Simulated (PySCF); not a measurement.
Methyl propanoate, C₄H₈O₂.
Z-matrix (Å and degrees, PBE0-D3(BJ)/def2-SVP geometry), rows numbered from 1:
```
C 
C   1  1.5147
C   2  1.5059  1  113.03
O   3  1.2031  2  125.64  1    -3.84
O   3  1.3400  2  111.20  1   176.48
C   5  1.4156  3  115.91  2   179.46
H   1  1.0994  2  110.90  3    57.76
H   1  1.0996  2  111.13  3   -61.20
H   1  1.0994  2  110.87  3   178.26
H   2  1.1035  1  111.69  3  -120.68
H   2  1.1025  1  112.25  3   121.85
H   6  1.0964  5  106.44  3   174.44
H   6  1.0999  5  111.01  3    54.29
H   6  1.1008  5  110.89  3   -65.94
```

The calculation used PBE0-D3(BJ)/def2-SVP geometry optimisation, gas phase (PySCF).

Masses are those of the commonest isotopes; rigid-rotor values at the optimised geometry. The values belong to one conformer with, in the numbering `[CH3:1][CH2:2][C:3](=[O:4])[O:5][CH3:6]`, C1–C2–C3–O4 -4°, C2–C3–O5–C6 179°.

Problem. What are A, B and C (MHz)?

Solution. Ia = 52.58, Ib = 233.87, Ic = 276.93 u·Å²; 505379 MHz·u·Å²/I gives A = 9612, B = 2161, C = 1825 MHz.

Problem. What kind of rotor is it?

Solution. A near-prolate asymmetric top: κ = (2 × 2161 − 9612 − 1825)/(9612 − 1825) = -0.91.

Problem. What does the inertial defect say?

Solution. Not planar: Δ = Ic − Ia − Ib = -9.52 u·Å². For a rigid frame Δ = −2 Σ m c², so Σ m c² = 4.76 u·Å² lies off the ab plane: 4.73 from hydrogen and 0.03 from heavier atoms. The atom farthest from that plane is 0.96 Å away.

Problem. Give the coordinates in the principal-axis frame, origin at the centre of mass.

Solution. The sense of each axis is arbitrary; atoms in the order of the calculation.
| atom | mass (u) | a (Å) | b (Å) | c (Å) |
| --- | --- | --- | --- | --- |
| C1 | 12.000 | -2.496 | 0.067 | 0.033 |
| C2 | 12.000 | -1.230 | -0.763 | -0.031 |
| C3 | 12.000 | 0.023 | 0.072 | -0.011 |
| O4 | 15.995 | 0.065 | 1.274 | -0.017 |
| O5 | 15.995 | 1.119 | -0.699 | 0.008 |
| C6 | 12.000 | 2.358 | -0.014 | 0.016 |
| H7 | 1.008 | -2.538 | 0.783 | -0.800 |
| H8 | 1.008 | -2.540 | 0.651 | 0.963 |
| H9 | 1.008 | -3.387 | -0.575 | -0.015 |
| H10 | 1.008 | -1.192 | -1.379 | -0.946 |
| H11 | 1.008 | -1.162 | -1.485 | 0.799 |
| H12 | 1.008 | 3.135 | -0.778 | 0.133 |
| H13 | 1.008 | 2.403 | 0.709 | 0.844 |
| H14 | 1.008 | 2.509 | 0.535 | -0.926 |

Problem. List the rotational levels J(Ka,Kc) to J = 5 (MHz).

Solution. Above 0(0,0):
J = 1: 1(0,1) 3986, 1(1,1) 11437, 1(1,0) 11773
J = 2: 2(0,2) 11947, 2(1,2) 19073, 2(1,1) 20081, 2(2,1) 42435, 2(2,0) 42446
J = 3: 3(0,3) 23860, 3(1,3) 30520, 3(1,2) 32536, 3(2,2) 54393, 3(2,1) 54448, 3(3,1) 92496, 3(3,0) 92496
J = 4: 4(0,4) 39693, 4(1,4) 45770, 4(1,3) 49128, 4(2,3) 70328, 4(2,2) 70493, 4(3,2) 108461, 4(3,1) 108463, 4(4,1) 161777, 4(4,0) 161777
J = 5: 5(0,5) 59404, 5(1,5) 64813, 5(1,4) 69846, 5(2,4) 90232, 5(2,3) 90617, 5(3,3) 128427, 5(3,2) 128433, 5(4,2) 181731, 5(4,1) 181731, 5(5,1) 250282, 5(5,0) 250282
The levels of one J sum to (2J + 1)J(J + 1)(A + B + C)/3.

Problem. Which types of transition are allowed, and where do some lines up to J = 4 fall?

Solution. The dipole components are |μa| = 0.52 D, |μb| = 1.59 D, |μc| = 0.01 D. The squared components, which scale the intensities, stand as 0.11 : 1.00 : 0.00 (a : b : c). Some lines, for components of 0.1 D or more:

```tsv
type	branch	J(Ka,Kc)	MHz	lower level (cm⁻¹)
b	R	3(0,3) ← 2(1,2)	4787	0.636
b	Q	1(1,0) ← 1(0,1)	7787	0.133
a	R	2(0,2) ← 1(0,1)	7961	0.133
a	R	3(1,3) ← 2(1,2)	11447	0.636
a	R	3(2,1) ← 2(2,0)	12002	1.416
a	R	4(1,4) ← 3(1,3)	15250	1.018
b	R	4(1,4) ← 3(0,3)	21910	0.796
b	Q	3(2,2) ← 3(1,3)	23873	1.018
b	R	2(2,1) ← 1(1,0)	30662	0.393
b	Q	3(3,0) ← 3(2,1)	38048	1.816
b	Q	4(3,2) ← 4(2,3)	38134	2.346
b	R	4(3,2) ← 3(2,1)	54013	1.816
b	R	4(3,1) ← 3(2,2)	54070	1.814
b	R	4(4,0) ← 3(3,1)	69281	3.085
```

Stationary, but not proved a minimum. These are rigid-rotor constants of the computed structure; measured ground-state constants (B0) also hold zero-point vibration. A rigid rotor knows nothing of internal rotation, which can split or shift real lines.

Hardware: x86-64 server, one thread, no GPU, on a shared host. Cost: 37 s wall. These figures are those of the optimisation.
